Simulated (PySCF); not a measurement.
# Unknown compound

Molecular formula: C₅H₆O. Simulated spectra:

1H NMR (500 MHz, computed): δ 7.92 (dt, J = 6.6, 3.6 Hz, 1H), 6.35 (dt, J = 6.6, 3.0 Hz, 1H), 2.68 (m, 2H), 2.25 (m, 2H).

13C{1H} NMR (computed): δ 210.9, 172.9, 142.4, 35.6, 32.6.

[PySCF 2.14: spin–spin couplings from B3LYP/pcJ-1 (without the spin–dipole term); shielding tensors at PBE0/pcSseg-1 (GIAO); geometry: GFN2-xTB; gas phase; a single conformation; equivalent nuclei averaged; relativity neglected]

Chemical shifts δ = σref − σ; 1H (31.72 ppm) and 13C (186.93 ppm) vs TMS, all at this level.

What is the structure?

Results:


1. The formula gives 3 degrees of unsaturation (1 ring in the answer).
2. 5 carbon signals for 5 carbons: no two carbons are equivalent.
3. Carbon types of the structure: 1 × C, 2 × CH, 2 × CH2, which accounts for all hydrogens.
4. δC 210.9: ketone carbonyl carbon; the double bond to the heteroatom, with no lone-pair donor beside it, deshields it most.
5. δC 172.9: β carbon of a C=C–C=O unit; conjugation with the carbonyl draws π density from the β position.
6. δC 142.4: α carbon of a C=C–C=O unit; as expected for a trigonal carbon in a double bond.
7. δH 7.92: hydrogen on a β carbon of a C=C–C=O unit; olefinic region.
8. δH 6.35: hydrogen on an α carbon of a C=C–C=O unit; olefinic region.
9. δH 2.68: hydrogen on an allylic sp3 CH2; allylic position.
10. δH 2.25: hydrogen on an sp3 CH2 α to a carbonyl; α to C=O.
11. The protons at 6.35 and 7.92 share a coupling of 6.6 Hz (vicinal, cis across C=C).

Structure: 2-cyclopenten-1-one (O=C1C=CCC1).

This is the structure that produced the data.

Multiplet labels drop couplings under 1 Hz and merge nearly equal ones. Couplings among chemically equivalent protons are left out too, so labels in AA′BB′ or AA′XX′ sets are apparent multiplicities. Unscaled 3J(H,H) at this level run about 10 % above measured values. Shifts are as computed. Against solution values, carbons near 30 ppm lie about +3 ppm off and those near 130 ppm about +5 ppm. Of 1211 compounds with measured shifts, 218 miss one by over three times the rms of a fit or turn the order of signals round; such compounds aren't used in these exercises.

Wall time of the runs with 12 atoms in the input: PBE0/pcSseg-1 NMR shielding, 17 s; B3LYP/pcJ-1 indirect spin-spin coupling, 29 s. They ran on one thread (processor not recorded). This isn't a like-for-like benchmark.
